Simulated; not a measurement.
## Strength of the O–C bond: C2H5FO → CH3O + CH2F

Species: C2H5FO (methoxymethyl fluoride) `COCF`, singlet; CH3O `C[O]`, doublet; CH2F `[CH2]F`, doublet. 

Shapes, held fixed at every level: PBE0-D4/def2-TZVP. Flexible molecules stand in one conformer, not always the lowest. Programs: an electronic-structure code. The zero-point and thermal change to 298 K, harmonic and unscaled (PBE0-D4/def2-TZVP), is -26.4 kJ/mol.

**Question.** Estimate ΔH(298 K) of this reaction.

**Answer.** The highest level, CCSD(T)/CBS estimate, gives ΔH(298 K) = +398.0 kJ/mol; the levels span +252.9 to +424.4. The column of differences is taken from that level and isn't an error. Hartree–Fock misses the correlation of the pair that is broken and comes out low. No measured value is set beside it here. Open shells run unrestricted unless RO is named. The CBS estimate extrapolates MP2 from def2-TZVPP and def2-QZVPP and adds CCSD(T) − MP2 in the triple-zeta set, cores frozen. Core time is wall time times threads, on shared x86 and Arm servers, and rough.

```
                level                   kind  ΔH(298 K) (kJ/mol)  less CCSD(T)/CBS estimate core time (sum over the molecules)
          HF/def2-SVP           Hartree–Fock              +252.9                     -145.1                                  –
    PBE-D4/def2-TZVPP                    GGA              +375.6                      -22.4                               11 s
  B3LYP-D4/def2-TZVPP          global hybrid              +362.0                      -36.0                               15 s
  BHLYP-D4/def2-TZVPP          global hybrid              +350.8                      -47.2                               13 s
r2SCAN0-D4/def2-TZVPP          global hybrid              +351.7                      -46.3                               25 s
       MP2/def2-TZVPP    perturbation theory              +424.4                      +26.4                                  –
   CCSD(T)/def2-TZVPP  coupled cluster or CI              +387.1                      -10.9                            3.2 min
 CCSD(T)/CBS estimate  coupled cluster or CI              +398.0                        0.0                            5.2 min
```

Wall time of the runs with 4 to 9 atoms in the input, where recorded: CCSD(T)/def2-SVP single point (3 runs), 0.6 to 1.8 s each; PBE-D4/def2-TZVPP single point (3 runs), 0.9 to 2.1 s each; BHLYP-D4/def2-TZVPP single point (3 runs), 0.75 to 3.2 s each; B3LYP-D4/def2-TZVPP single point (3 runs), 0.9 to 3.1 s each; r2SCAN0-D4/def2-TZVPP single point (3 runs), 1.7 to 5.5 s each; CCSD(T)/def2-TZVPP single point (3 runs), 2.9 to 43 s each; PBE0-D4/def2-TZVP vibrational analysis (3 runs), 8 to 52 s each. They ran on 2 to 4 threads of Arm Neoverse V1 (where recorded). This isn't a like-for-like benchmark. Some hosts were shared, and the program was a development build.
